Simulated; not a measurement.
# C2H4N2: vertical energies of changing the electron count, by script

What does it cost to change the electron count of C2H4N2? Wanted for C2H4N2: vertical energies of changing the electron count.

All numbers are computed with the Python package of the program. Level of theory: CAM-B3LYP/def2-SVPD.

## Step 1: Starting point

Bond lengths: C1–N2 1.227 Å, N2–C3 1.430 Å, C1–N4 1.298 Å, C3–N4 1.307 Å, C1–H5 1.158 Å, C3–H6 1.099 Å, C3–H7 1.120 Å, N4–H8 1.014 Å. Angles: C1–N2–C3 87.4°, N2–C1–N4 96.0°, N2–C1–H5 137.6°, N4–C1–H5 126.3°, N2–C3–N4 86.5°, N2–C3–H6 114.3°, N2–C3–H7 114.6°, N4–C3–H6 115.5°, N4–C3–H7 116.9°, H6–C3–H7 108.1°, C1–N4–C3 90.0°, C1–N4–H8 110.8°, C3–N4–H8 117.6°.

No structure file is read: the coordinates are typed or built in the script.

## Step 2: Script

ip_c2h4n2.py

```python
"""Removing and adding an electron on C2H4N2 at fixed geometry."""

import dft as az

config = {
    "basis": "def2-SVPD",
    "functional": "cam_b3lyp",
}


def total_energy(molecule, charge=0, unpaired=0):
    calc = molecule.calculation().basis(gaussian=config["basis"]).functional(config["functional"])
    if charge:
        calc = calc.charge(charge)
    if unpaired:
        calc = calc.spin("collinear", total=unpaired)
    report = calc.run(threads=1, pin="off").report
    if report["published_state_doubts"]:
        print("  doubts:", report["published_state_doubts"])
    return report["free_energy_ev"]


def main() -> None:
    mol = (
        az.Crystal.molecule()
        .atom("C", (-0.5367, 0.4989, -0.7441))
        .atom("N", (0.6336, 0.8258, -0.5726))
        .atom("C", (0.6542, -0.0734, 0.5389))
        .atom("N", (-0.6078, -0.2949, 0.28))
        .atom("H", (-1.3953, 0.7469, -1.4806))
        .atom("H", (1.3221, -0.9367, 0.4092))
        .atom("H", (0.8939, 0.4067, 1.5215))
        .atom("H", (-0.8718, -1.2305, -0.0081))
    )

    # total-energy differences at one geometry
    parent = total_energy(mol, 0, 0)
    cation = total_energy(mol, 1, 1)
    print(f"E(N)   = {parent:.5f} eV")
    print(f"E(N-1) = {cation:.5f} eV  (1 unpaired)")
    print(f"vertical ionisation energy {cation - parent:.3f} eV")
    anion = total_energy(mol, -1, 1)
    print(f"E(N+1) = {anion:.5f} eV  (1 unpaired)")
    print(f"vertical electron affinity {parent - anion:.3f} eV" + ("" if anion < parent else " (unbound in this basis)"))
    print(f"fundamental gap IP - EA = {cation + anion - 2 * parent:.3f} eV")


if __name__ == "__main__":
    main()
```

## Step 3: The input behind the calls

The package turns the script's settings into the engine's input (first run):

```yaml
crystal:
  periodic: [false, false, false]
  atoms:
    - { symbol: C, position_ang: [-0.5367, 0.4989, -0.7441] }
    - { symbol: "N", position_ang: [0.6336, 0.8258, -0.5726] }
    - { symbol: C, position_ang: [0.6542, -0.0734, 0.5389] }
    - { symbol: "N", position_ang: [-0.6078, -0.2949, 0.28] }
    - { symbol: H, position_ang: [-1.3953, 0.7469, -1.4806] }
    - { symbol: H, position_ang: [1.3221, -0.9367, 0.4092] }
    - { symbol: H, position_ang: [0.8939, 0.4067, 1.5215] }
    - { symbol: H, position_ang: [-0.8718, -1.2305, -0.0081] }
basis:
  gaussian:
    orbitals: def2-SVPD
hamiltonian:
  xc: cam_b3lyp
```

## Step 4: The run

Started as:

```bash
$ python ip_c2h4n2.py
```

Standard output:

```text
E(N)   = -5109.85052 eV
E(N-1) = -5100.53336 eV  (1 unpaired)
vertical ionisation energy 9.317 eV
E(N+1) = -5107.92617 eV  (1 unpaired)
vertical electron affinity -1.924 eV (unbound in this basis)
fundamental gap IP - EA = 11.242 eV
```

Run time: 24 s. Hardware: 1 thread of Arm Neoverse V2, shared host; peak memory 0.37 GiB.

## Step 5: Inputs of later runs

The engine's inputs for the other runs:

Run 2, against run 1:

```diff
@@ -16,0 +17,4 @@
+magnetization:
+  spin_polarized: true
+  initial_magnetization: 1.0
+total_charge: 1.0
```

Run 3, against run 1:

```diff
@@ -16,0 +17,4 @@
+magnetization:
+  spin_polarized: true
+  initial_magnetization: 1.0
+total_charge: -1.0
```

## Step 6: What each run gave

From the records of these 3 runs:

| run | system | unpaired or total moment | energy (eV) | <S²> | SCF cycles | CPU time (s) |
| --- | --- | --- | --- | --- | --- | --- |
| 1 | C2H4N2 | not set | -5109.8505 | 0.00 | 17 | 2.6 |
| 2 | C2H4N2, charge +1 | 1 | -5100.5334 | 0.77 | 31 | 7.8 |
| 3 | C2H4N2, charge -1 | 1 | -5107.9262 | 0.75 | 55 | 13 |

Totals carry meaning only in balanced differences at one level of theory.

## Step 7: Outcome

| quantity | value |
| --- | --- |
| vertical ionisation energy | 9.317 eV |
| vertical electron affinity | -1.924 eV |
| runs compared | 3 |

In words: The ionisation energy is a difference of two total energies at the neutral geometry. The added electron isn't bound in this basis, so the negative affinity reflects the basis as much as the molecule. At this unrelaxed geometry removing an electron costs 9.32 eV and an added one is unbound in this basis (by 1.92 eV). Caveats:
- The geometry is a force-field or estimated start, not a minimum of this method, and the basis set is short of its limit. All parts are taken at fixed geometry, without zero-point energy. At an unrelaxed start these energies can be a whole eV from those at the minimum, and a small affinity can change sign.
- A negative electron affinity means that the anion is unbound here; its size hangs on the basis and tends to about zero as the basis grows, and so does its part in any gap built on it.
